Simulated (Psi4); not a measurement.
# B3LYP/6-31G(d) (Cartesian functions) run of C2H2Cl2 (trans-1,2-dichloroethylene), part 2 of 2

Psi4 1.11.

## (3) The doublet anion: the energy at UB3LYP/6-31G(d) (Cartesian functions)

Input file c2h2cl2.py:

```python
import psi4

psi4.set_memory('1600 MB')
psi4.set_num_threads(1)
psi4.core.set_output_file('output.dat', False)

molecule = psi4.geometry("""
-1 2
Cl     3.26213972    -0.50595527     2.32457100
C      1.15940367    -0.44436910    -0.13796890
C     -1.15942257     0.44435020     0.13793111
Cl    -3.26219641     0.50595527    -2.32451431
H      1.87855784    -1.18102214    -1.90376679
H     -1.87848225     1.18100324     1.90376679
units au
symmetry c1
""")

psi4.set_options({
    'reference': 'uks',
    'puream': False,
    'e_convergence': 1e-09,
    'd_convergence': 1e-08,
    'scf_type': 'pk',
    'dft_radial_points': 99,
    'dft_spherical_points': 590,
    'maxiter': 100,
})

e_tot, wfn = psi4.energy("b3lyp/6-31G*", molecule=molecule, return_wfn=True)
psi4.oeprop(wfn, "MULLIKEN_CHARGES", "WIBERG_LOWDIN_INDICES", "QUADRUPOLE")
print(f'b3lyp/6-31G* energy: {e_tot:.10f} Eh')
```

The run is started by

```bash
python c2h2cl2.py
```

output.dat:

```text
=> Loading Basis Set <=

    Name: 6-31G*
    Role: ORBITAL
    Keyword: BASIS

         ---------------------------------------------------------
                                   SCF
                              UKS Reference
                        1 Threads,   1525 MiB Core
         ---------------------------------------------------------

  ==> Geometry <==

    Molecular point group: c1
    Full point group: C1

    Geometry (in Bohr), charge = -1, multiplicity = 2:

       Center              X                  Y                   Z               Mass
    ------------   -----------------  -----------------  -----------------  -----------------
         CL           3.262161949580    -0.505952707840     2.324555066172    34.968852682000
         C            1.159425899580    -0.444366537840    -0.137984833828    12.000000000000
         C           -1.159400340420     0.444352762160     0.137915176172    12.000000000000
         CL          -3.262174180420     0.505957832160    -2.324530243828    34.968852682000
         H            1.878580069580    -1.181019577840    -1.903782723828     1.007825032230
         H           -1.878460020420     1.181005802160     1.903750856172     1.007825032230

  Running in c1 symmetry.

  Rotational constants: A =      1.79181  B =      0.05184  C =      0.05039 [cm^-1]
  Rotational constants: A =  53717.10006  B =   1554.25641  C =   1510.54999 [MHz]
  Nuclear repulsion =  176.654995028988395

  Charge       = -1
  Multiplicity = 2
  Electrons    = 49
  Nalpha       = 25
  Nbeta        = 24

  ==> Algorithm <==

  SCF Algorithm Type is PK.
  DIIS enabled.
  MOM disabled.
  Fractional occupation disabled.
  Guess Type is SAD.
  Energy threshold   = 1.00e-09
  Density threshold  = 1.00e-08
  Integral threshold = 1.00e-12

  ==> Primary Basis <==

  Basis Set: 6-31G*
    Blend: 6-31G*
    Number of shells: 32
    Number of basis functions: 72
    Number of Cartesian functions: 72
    Spherical Harmonics?: false
    Max angular momentum: 2

  ==> DFT Potential <==

   => LibXC <=

    Version 7.1.2

   => Composite Functional: B3LYP <=

    B3LYP Hyb-GGA Exchange-Correlation Functional

    Deriv               =              1
    GGA                 =           TRUE
    Meta                =          FALSE

    Exchange Hybrid     =           TRUE
    MP2 Hybrid          =          FALSE

   => Exchange Functionals <=

    0.0800   Slater exchange
    0.7200         Becke 88

   => Exact (HF) Exchange <=

    0.2000               HF

   => Correlation Functionals <=

    0.1900   Vosko, Wilk & Nusair (VWN5_RPA)
    0.8100   Lee, Yang & Parr

   => LibXC Density Thresholds  <==

    XC_HYB_GGA_XC_B3LYP:  1.00E-15

   => Molecular Quadrature <=

    Radial Scheme          =       TREUTLER
    Pruning Scheme         =           NONE
    Nuclear Scheme         =       TREUTLER

    Blocking Scheme        =         OCTREE
    BS radius alpha        =              1
    Pruning alpha          =              1
    Radial Points          =             99
    Spherical Points       =            590
    Total Points           =         324496
    Total Blocks           =           2424
    Max Points             =            256
    Max Functions          =             67
    Weights Tolerance      =       1.00E-15

  ==> Integral Setup <==

  Using in-core PK algorithm.
   Calculation information:
      Number of atoms:                   6
      Number of AO shells:              32
      Number of primitives:             92
      Number of atomic orbitals:        72
      Number of basis functions:        72

      Integral cutoff                 1.00e-12
      Number of threads:                 1

  Performing in-core PK
  Using 6909012 doubles for integral storage.
  We computed 123432 shell quartets total.
  Whereas there are 139656 unique shell quartets.

  ==> DiskJK: Disk-Based J/K Matrices <==

    J tasked:                  Yes
    K tasked:                  Yes
    wK tasked:                  No
    Memory [MiB]:              580
    Schwarz Cutoff:          1E-12

  Cached 100.0% of DFT collocation blocks in 0.550 [GiB].

  Minimum eigenvalue in the overlap matrix is 5.5294844818E-03.
  Reciprocal condition number of the overlap matrix is 8.7075861610E-04.
    Using symmetric orthogonalization.

  ==> Pre-Iterations <==

  SCF Guess: Superposition of Atomic Densities via on-the-fly atomic UHF (no occupation information).

   -------------------------
    Irrep   Nso     Nmo
   -------------------------
     A         72      72
   -------------------------
    Total      72      72
   -------------------------

  ==> Iterations <==

                        Total Energy        Delta E     RMS |[F,P]|

   @UKS iter SAD:  -997.63328487633953   -9.97633e+02   0.00000e+00
   @UKS iter   1:  -997.36734315266972    2.65942e-01   1.08561e-02 ADIIS/DIIS
   @UKS iter   2:  -996.96646260828220    4.00881e-01   1.50588e-02 ADIIS/DIIS
   @UKS iter   3:  -997.69141719861761   -7.24955e-01   1.94451e-03 ADIIS/DIIS
   @UKS iter   4:  -997.70161604927966   -1.01989e-02   7.28493e-04 ADIIS/DIIS
   @UKS iter   5:  -997.70306702338200   -1.45097e-03   1.05386e-04 ADIIS/DIIS
   @UKS iter   6:  -997.70309697587504   -2.99525e-05   2.76991e-05 DIIS
   @UKS iter   7:  -997.70309948084071   -2.50497e-06   5.58472e-06 DIIS
   @UKS iter   8:  -997.70309964153728   -1.60697e-07   1.17667e-06 DIIS
   @UKS iter   9:  -997.70309964864828   -7.11100e-09   4.99906e-07 DIIS
   @UKS iter  10:  -997.70309964951275   -8.64475e-10   1.06784e-07 DIIS
   @UKS iter  11:  -997.70309964953276   -2.00089e-11   7.85558e-08 DIIS
   @UKS iter  12:  -997.70309964954879   -1.60298e-11   4.99303e-09 DIIS
  Energy and wave function converged.

  ==> Post-Iterations <==

   Electrons on quadrature grid:
      Nalpha   =   24.9999999975 ; deviation = -2.538e-09
      Nbeta    =   24.0000000461 ; deviation = 4.610e-08
      Ntotal   =   49.0000000436 ; deviation = 4.357e-08

   @Spin Contamination Metric:   3.135535347E-03
   @S^2 Expected:                7.500000000E-01
   @S^2 Observed:                7.531355353E-01
   @S   Expected:                5.000000000E-01
   @S   Observed:                5.000000000E-01

    Orbital Energies [Eh]
    ---------------------

    Alpha Occupied:

       1A   -101.343391     2A   -101.343388     3A     -9.961201
       4A     -9.960322     5A     -9.258866     6A     -9.258861
       7A     -7.021642     8A     -7.021623     9A     -7.014014
      10A     -7.014007    11A     -7.013663    12A     -7.013659
      13A     -0.666631    14A     -0.643144    15A     -0.481395
      16A     -0.348476    17A     -0.255907    18A     -0.229479
      19A     -0.175297    20A     -0.169332    21A     -0.138719
      22A     -0.112573    23A     -0.103198    24A     -0.022487
      25A      0.165798

    Alpha Virtual:

      26A      0.244864    27A      0.279973    28A      0.326805
      29A      0.406019    30A      0.480698    31A      0.560391
      32A      0.583416    33A      0.606576    34A      0.625049
      35A      0.635111    36A      0.637662    37A      0.654413
      38A      0.683184    39A      0.713286    40A      0.787132
      41A      0.839919    42A      0.843373    43A      1.017187
      44A      1.022053    45A      1.057854    46A      1.059458
      47A      1.061375    48A      1.076315    49A      1.089422
      50A      1.101007    51A      1.108423    52A      1.115173
      53A      1.208110    54A      1.275976    55A      1.300631
      56A      1.322368    57A      1.418404    58A      1.521894
      59A      1.705187    60A      1.866519    61A      2.140217
      62A      2.186013    63A      2.239249    64A      2.326093
      65A      2.539165    66A      2.606911    67A      2.910921
      68A      2.950628    69A      4.293160    70A      4.363317
      71A      4.531199    72A      4.595385

    Beta Occupied:

       1A   -101.343357     2A   -101.343355     3A     -9.954042
       4A     -9.953104     5A     -9.258825     6A     -9.258819
       7A     -7.021928     8A     -7.021909     9A     -7.014010
      10A     -7.014003    11A     -7.013187    12A     -7.013183
      13A     -0.660092    14A     -0.639645    15A     -0.470472
      16A     -0.332220    17A     -0.251660    18A     -0.224164
      19A     -0.171943    20A     -0.152993    21A     -0.131914
      22A     -0.111518    23A     -0.102347    24A      0.017074

    Beta Virtual:

      25A      0.253237    26A      0.277634    27A      0.289776
      28A      0.331616    29A      0.409657    30A      0.484997
      31A      0.561282    32A      0.584669    33A      0.611723
      34A      0.625478    35A      0.636486    36A      0.641232
      37A      0.658790    38A      0.684697    39A      0.715853
      40A      0.812967    41A      0.851745    42A      0.881009
      43A      1.024981    44A      1.030180    45A      1.061378
      46A      1.063545    47A      1.064663    48A      1.079901
      49A      1.092048    50A      1.108400    51A      1.114167
      52A      1.125414    53A      1.211127    54A      1.281815
      55A      1.307907    56A      1.327748    57A      1.430620
      58A      1.527838    59A      1.738588    60A      1.895246
      61A      2.175879    62A      2.209687    63A      2.244454
      64A      2.344079    65A      2.569089    66A      2.644471
      67A      2.917807    68A      2.963677    69A      4.306314
      70A      4.371972    71A      4.536031    72A      4.606217

    Final Occupation by Irrep:
              A
    DOCC [    24 ]
    SOCC [     1 ]
    NA   [    25 ]
    NB   [    24 ]

  @UKS Final Energy:  -997.70309964954879

   => Energetics <=

    Nuclear Repulsion Energy =            176.6549950289883952
    One-Electron Energy =               -1736.6126620005361474
    Two-Electron Energy =                 617.3955992124406293
    DFT Exchange-Correlation Energy =     -55.1410318904416599
    Empirical Dispersion Energy =           0.0000000000000000
    VV10 Nonlocal Energy =                  0.0000000000000000
    Total Energy =                       -997.7030996495487898

  UHF NO Occupations:
  HONO-2 :   23  A 1.9995086
  HONO-1 :   24  A 1.9994113
  HONO-0 :   25  A 1.0000000
  LUNO+0 :   26  A 0.0005887
  LUNO+1 :   27  A 0.0004914
  LUNO+2 :   28  A 0.0003064
  LUNO+3 :   29  A 0.0000595

Computation Completed

Properties will be evaluated at   0.000000,   0.000000,   0.000000 [a0]

Properties computed using the SCF density matrix

 Multipole Moments:

 ------------------------------------------------------------------------------------
     Multipole            Electronic (a.u.)      Nuclear  (a.u.)        Total (a.u.)
 ------------------------------------------------------------------------------------

 L = 1.  Multiply by 2.5417464519 to convert [e a0] to [Debye]
 Dipole X            :         -0.0000927            0.0000655           -0.0000272
 Dipole Y            :          0.0000128           -0.0000093            0.0000035
 Dipole Z            :          0.0000134           -0.0000278           -0.0000144
 Magnitude           :                                                    0.0000310

 ------------------------------------------------------------------------------------

	total time  =          9 seconds =       0.15 minutes

Properties will be evaluated at   0.000000,   0.000000,   0.000000 [a0]
OEProp: No title given, name of density matrix used for the following properties is 'SCF alpha density'

 Multipole Moments:

 ------------------------------------------------------------------------------------
     Multipole            Electronic (a.u.)      Nuclear  (a.u.)        Total (a.u.)
 ------------------------------------------------------------------------------------

 L = 1.  Multiply by 2.5417464519 to convert [e a0] to [Debye]
 Dipole X            :         -0.0000927            0.0000655           -0.0000272
 Dipole Y            :          0.0000128           -0.0000093            0.0000035
 Dipole Z            :          0.0000134           -0.0000278           -0.0000144
 Magnitude           :                                                    0.0000310

 L = 2.  Multiply by 1.3450342976 to convert [e a0^2] to [Debye ang]
 Quadrupole XX       :       -422.5000943          385.0077170          -37.4923773
 Quadrupole XY       :         67.4546009          -66.7368471            0.7177538
 Quadrupole XZ       :       -253.7296488          248.7518390           -4.9778098
 Quadrupole YY       :        -45.2844700           13.8627329          -31.4217371
 Quadrupole YZ       :         36.1391619          -34.7555582            1.3836037
 Quadrupole ZZ       :       -224.0639648          191.1959693          -32.8679955
 Traceless XX        :       -191.8839179          188.3189106           -3.5650073
 Traceless YY        :        185.3317064         -182.8260735            2.5056329
 Traceless ZZ        :          6.5522116           -5.4928371            1.0593745

 ------------------------------------------------------------------------------------
  Mulliken Charges: (a.u.)
   Center  Symbol    Alpha    Beta     Spin     Total
       1    CL     8.61126  8.60674  0.00451 -0.21800
       2     C     3.44138  2.90970  0.53168 -0.35108
       3     C     3.44138  2.90970  0.53168 -0.35108
       4    CL     8.61125  8.60674  0.00452 -0.21799
       5     H     0.44737  0.48356 -0.03619  0.06907
       6     H     0.44737  0.48356 -0.03619  0.06907

   Total alpha = 25.00000, Total beta = 24.00000, Total charge = -1.00000

  Wiberg Bond Indices using Orthogonal Lowdin Orbitals:

  Total Bond Index:
  Irrep: 1 Size: 6 x 6

                 1                   2                   3                   4                   5

    1     0.00000000000000     1.14282692770058     0.09363025405236     0.03318313081134     0.03566959750830
    2     1.14282692770058     0.00000000000000     1.58888002997973     0.09363269743077     0.91255945788101
    3     0.09363025405236     1.58888002997973     0.00000000000000     1.14284993922410     0.02974525262530
    4     0.03318313081134     0.09363269743077     1.14284993922410     0.00000000000000     0.00738740801498
    5     0.03566959750830     0.91255945788101     0.02974525262530     0.00738740801498     0.00000000000000
    6     0.00738902080133     0.02974515658524     0.91255643096392     0.03567146517997     0.01697736261747

                 6

    1     0.00738902080133
    2     0.02974515658524
    3     0.91255643096392
    4     0.03567146517997
    5     0.01697736261747
    6     0.00000000000000

  Alpha Contribution:
  Irrep: 1 Size: 6 x 6

                 1                   2                   3                   4                   5

    1     0.00000000000000     0.57513409622752     0.03611456023456     0.01631080774711     0.01824699664735
    2     0.57513409622752     0.00000000000000     0.59706076590919     0.03611488467107     0.45378364446187
    3     0.03611456023456     0.59706076590919     0.00000000000000     0.57514531042492     0.01491110939683
    4     0.01631080774711     0.03611488467107     0.57514531042492     0.00000000000000     0.00361266354055
    5     0.01824699664735     0.45378364446187     0.01491110939683     0.00361266354055     0.00000000000000
    6     0.00361345445738     0.01491102019923     0.45378221504387     0.01824792355231     0.00847277099330

                 6

    1     0.00361345445738
    2     0.01491102019923
    3     0.45378221504387
    4     0.01824792355231
    5     0.00847277099330
    6     0.00000000000000

  Beta Contribution:
  Irrep: 1 Size: 6 x 6

                 1                   2                   3                   4                   5

    1     0.00000000000000     0.56769283147307     0.05751569381779     0.01687232306424     0.01742260086095
    2     0.56769283147307     0.00000000000000     0.99181926407055     0.05751781275970     0.45877581341915
    3     0.05751569381779     0.99181926407055     0.00000000000000     0.56770462879918     0.01483414322846
    4     0.01687232306424     0.05751781275970     0.56770462879918     0.00000000000000     0.00377474447444
    5     0.01742260086095     0.45877581341915     0.01483414322846     0.00377474447444     0.00000000000000
    6     0.00377556634395     0.01483413638601     0.45877421592005     0.01742354162766     0.00850459162418

                 6

    1     0.00377556634395
    2     0.01483413638601
    3     0.45877421592005
    4     0.01742354162766
    5     0.00850459162418
    6     0.00000000000000

  Atomic Valences:

 #  #
 Irrep: 1
      1:    1.312698930873904
      2:    3.767644269577334
      3:    3.767661906845405
      4:    1.312724640661165
      5:    1.002339078647065
      6:    1.002339436147934
```

Standard output:

```text
b3lyp/6-31G* energy: -997.7030996495 Eh
```

Run time: 11 s. Hardware: 1 thread of Intel Xeon 6975P-C (Granite Rapids), shared host; peak memory 0.84 GiB.

## (4) Summary of results

The summary covers parts 1 to 2.

Level: B3LYP/6-31G* (Cartesian functions).

| quantity | value |
| --- | --- |
| singlet C2H2Cl2: total energy | -997.77753 Eh |
| singlet C2H2Cl2: dipole moment | 0.00 D |
| singlet C2H2Cl2: HOMO energy | -6.98 eV |
| singlet C2H2Cl2: LUMO energy | -0.43 eV |
| singlet C2H2Cl2: HOMO–LUMO gap | 6.55 eV |
| singlet C2H2Cl2: largest force on an atom | 0.741 eV/Å |
| doublet anion: total energy | -997.70310 Eh |
| doublet anion: HOMO energy (highest over α and β) | 4.51 eV |
| doublet anion: LUMO energy (lowest over α and β) | 6.66 eV |
| doublet anion: ⟨S²⟩ | 0.753 |
| vertical electron affinity (to the doublet anion) | -2.025 eV |

In words: The anion lies 2.03 eV (47 kcal/mol) above the neutral: the electron isn't bound at this level, and such a value depends on the basis. Without diffuse functions anions come out too high. The largest force (singlet C2H2Cl2) is 0.74 eV/Å: the shape isn't a stationary point for this species at this level. The HOMO (doublet anion) lies at positive energy, 4.51 eV; only total energies tell whether the electron is bound.
